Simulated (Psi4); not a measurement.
**[HO2]− (hydroperoxide(1-)) at wB97X/def2-TZVPPD**

Aim: the energy change on altering one bond length of [HO2]− (hydroperoxide(1-)) at wB97X/def2-TZVPPD, from 2 runs. 

The calculation is run with Psi4 1.11.

3 further runs of the same task are left out: 3 set aside as unsound or not needed.

### Step 1. Starting point

[HO2]−: 3 atoms, total charge -1, spin state singlet. As SMILES, `[O-]O`. The shape is that of a PBE0-D4/def2-TZVPD optimisation.

Bond lengths: O1–O2 1.479 Å, O2–H3 0.961 Å. Angles: O1–O2–H3 100.1°.

### Step 2. A single-point energy at wB97X/def2-TZVPPD

job.py

```python
import psi4

psi4.set_memory('1600 MB')
psi4.set_num_threads(1)
psi4.core.set_output_file('ho2.out', False)

molecule = psi4.geometry("""
-1 1
O
O 1 1.479374
H 2 0.960735 1 100.13206
symmetry c1
no_reorient
no_com
""")

options = {'basis': 'def2-TZVPPD', 'puream': True, 'e_convergence': 1e-09, 'd_convergence': 1e-08, 'scf_type': 'pk', 'dft_radial_points': 99, 'dft_spherical_points': 590}
psi4.set_options(options)

result, w = psi4.energy('WB97X', return_wfn=True)
psi4.oeprop(w, 'MULLIKEN_CHARGES', 'LOWDIN_CHARGES', 'WIBERG_LOWDIN_INDICES')
print(f'total energy {result:.8f} hartree = {result * 27.211386:.5f} eV')
for k, v in sorted(psi4.core.scalar_variables().items()):
    print(f'{k:45s} {v:18.10f}')
```

Command:

```sh
$ python job.py
```

ho2.out (excerpt; [...] marks lines left out):

```text
[...]
  Running in c1 symmetry.
[...]
  Nuclear repulsion =   29.527073894341395
[...]
  Multiplicity = 1
[...]
  Nalpha       = 9
  Nbeta        = 9
[...]
    Number of basis functions: 97
[...]
   @RKS iter   1:  -150.76838171129305   -6.72617e-01   6.95974e-03 DIIS/ADIIS
[...]
   @RKS iter  13:  -150.96757375945504   -3.49587e-12   3.84893e-09 DIIS
[...]
    Orbital Energies [Eh]
    ---------------------
    Doubly Occupied:
       1A    -18.971390     2A    -18.891868     3A     -0.911185
       4A     -0.651848     5A     -0.331638     6A     -0.233784
       7A     -0.213539     8A     -0.070580     9A     -0.044729
[...]
  @RKS Final Energy:  -150.96757375945504
   => Energetics <=
    Nuclear Repulsion Energy =             29.5270738943413953
    One-Electron Energy =                -271.9405687401318232
    Two-Electron Energy =                 104.0177276331293683
    DFT Exchange-Correlation Energy =     -12.5718065467939546
    Empirical Dispersion Energy =           0.0000000000000000
    VV10 Nonlocal Energy =                  0.0000000000000000
    Total Energy =                       -150.9675737594550355
[...]
 Multipole Moments:
 ------------------------------------------------------------------------------------
     Multipole            Electronic (a.u.)      Nuclear  (a.u.)        Total (a.u.)
 ------------------------------------------------------------------------------------
 L = 1.  Multiply by 2.5417464519 to convert [e a0] to [Debye]
 Dipole X            :         -0.2915391            0.8592570            0.5677179
 Dipole Y            :         -0.0853705           -0.8255909           -0.9109614
 Dipole Z            :         -0.0000000            0.0000000           -0.0000000
 Magnitude           :                                                    1.0733845
[...]
  Mulliken Charges: (a.u.)
   Center  Symbol    Alpha    Beta     Spin     Total
       1     O     4.40636  4.40636  0.00000 -0.81272
       2     O     4.15298  4.15298  0.00000 -0.30596
       3     H     0.44066  0.44066  0.00000  0.11867
   Total alpha =  9.00000, Total beta =  9.00000, Total charge = -1.00000
  Lowdin Charges: (a.u.)
   Center  Symbol    Alpha    Beta     Spin     Total
       1     O     4.28646  4.28646  0.00000 -0.57292
       2     O     4.06674  4.06674  0.00000 -0.13347
       3     H     0.64680  0.64680  0.00000 -0.29361
[...]
```

The script printed:

```text
total energy -150.96757376 hartree = -4108.03692 eV
CURRENT ENERGY                                   -150.9675737595
CURRENT REFERENCE ENERGY                         -150.9675737595
DD SOLVATION ENERGY                                 0.0000000000
DFT FUNCTIONAL TOTAL ENERGY                      -150.9675737595
DFT TOTAL ENERGY                                 -150.9675737595
DFT VV10 ENERGY                                     0.0000000000
DFT XC ENERGY                                     -12.5718065468
GRID ELECTRONS ALPHA                                9.0000000041
GRID ELECTRONS BETA                                 9.0000000041
GRID ELECTRONS TOTAL                               18.0000000082
NUCLEAR REPULSION ENERGY                           29.5270738943
ONE-ELECTRON ENERGY                              -271.9405687401
PCM POLARIZATION ENERGY                             0.0000000000
PE ENERGY                                           0.0000000000
SCF ITERATION ENERGY                             -150.9675737595
SCF ITERATIONS                                     13.0000000000
SCF TOTAL ENERGY                                 -150.9675737595
TWO-ELECTRON ENERGY                               104.0177276331
XC GRID RADIAL POINTS                              99.0000000000
XC GRID SPHERICAL POINTS                          590.0000000000
XC GRID TOTAL POINTS                           171972.0000000000
```

Run time: 10 s. Hardware: 1 thread of Intel Xeon Platinum 8488C (Sapphire Rapids), shared host; peak memory 0.92 GiB.

### Step 3. The distorted shape: energy and forces at wB97X/def2-TZVPPD

job.dat

```
memory 1600 mb

molecule mol {
  -1 1
  O
  O 1 r2
  H 2 r3 1 a3

  r2 = 1.9232
  r3 = 0.960735
  a3 = 100.13206
  symmetry c1
}

set reference rks
set puream true
set e_convergence 1e-09
set d_convergence 1e-08
set scf_type pk
set dft_radial_points 99
set dft_spherical_points 590

e, wfn = gradient("wb97x/def2-TZVPPD", return_wfn=True)
```

Command:

```sh
$ psi4 job.dat job.out -n 1
```

job.out (excerpt; [...] marks lines left out):

```text
[...]
  Running in c1 symmetry.
[...]
  Nuclear repulsion =   23.860119427905737
[...]
  Multiplicity = 1
[...]
  Nalpha       = 9
  Nbeta        = 9
[...]
    Number of basis functions: 97
[...]
   @RKS iter   1:  -150.75856204555384   -9.92679e-01   6.39483e-03 ADIIS/DIIS
[...]
   @RKS iter  13:  -150.92639419544872   -1.41597e-10   9.95711e-09 DIIS
[...]
    Orbital Energies [Eh]
    ---------------------
    Doubly Occupied:
       1A    -18.965920     2A    -18.953880     3A     -0.840703
       4A     -0.705159     5A     -0.307545     6A     -0.188726
       7A     -0.179126     8A     -0.120079     9A     -0.108425
[...]
  @RKS Final Energy:  -150.92639419544872
   => Energetics <=
    Nuclear Repulsion Energy =             23.8601194279057367
    One-Electron Energy =                -260.4778104630360076
    Two-Electron Energy =                  98.1738466322422454
    DFT Exchange-Correlation Energy =     -12.4825497925606754
    Empirical Dispersion Energy =           0.0000000000000000
    VV10 Nonlocal Energy =                  0.0000000000000000
    Total Energy =                       -150.9263941954487223
[...]
 Multipole Moments:
 ------------------------------------------------------------------------------------
     Multipole            Electronic (a.u.)      Nuclear  (a.u.)        Total (a.u.)
 ------------------------------------------------------------------------------------
 L = 1.  Multiply by 2.5417464519 to convert [e a0] to [Debye]
 Dipole X            :         -0.3258845            0.8592570            0.5333725
 Dipole Y            :          0.4639275           -1.0272085           -0.5632810
 Dipole Z            :         -0.0000000            0.0000000           -0.0000000
 Magnitude           :                                                    0.7757395
[...]
  -Total Gradient:
     Atom            X                  Y                   Z
    ------   -----------------  -----------------  -----------------
       1       -0.005080534590     0.064857178008     0.000000000000
       2        0.004872712664    -0.054561409410    -0.000000000000
       3        0.000206043482    -0.010371100598     0.000000000000
[...]
```

Wall time 16 s (1 thread of Intel Xeon Platinum 8488C (Sapphire Rapids), shared host); peak memory 0.91 GiB.

### Step 4. Results

Level: wB97X/def2-TZVPPD.

| quantity | value |
| --- | --- |
| first shape: total energy | -150.96757 Eh |
| first shape: HOMO energy | -1.22 eV |
| first shape: LUMO energy | 6.42 eV |
| first shape: HOMO–LUMO gap (to an unbound level, set by the basis) | 7.63 eV |
| distorted shape: total energy | -150.92639 Eh |
| distorted shape: HOMO energy | -2.95 eV |
| distorted shape: LUMO energy | 5.70 eV |
| distorted shape: HOMO–LUMO gap (to an unbound level, set by the basis) | 8.66 eV |
| distorted shape: largest force on an atom | 3.345 eV/Å |
| energy change with the O1–O2 bond stretched from 1.479 to 1.923 Å | 1.121 eV |

**Reading.** With the O1–O2 bond stretched from 1.479 to 1.923 Å the energy rises by 1.12 eV (108 kJ/mol). The first shape isn't relaxed at this level, so the change isn't measured from a minimum.
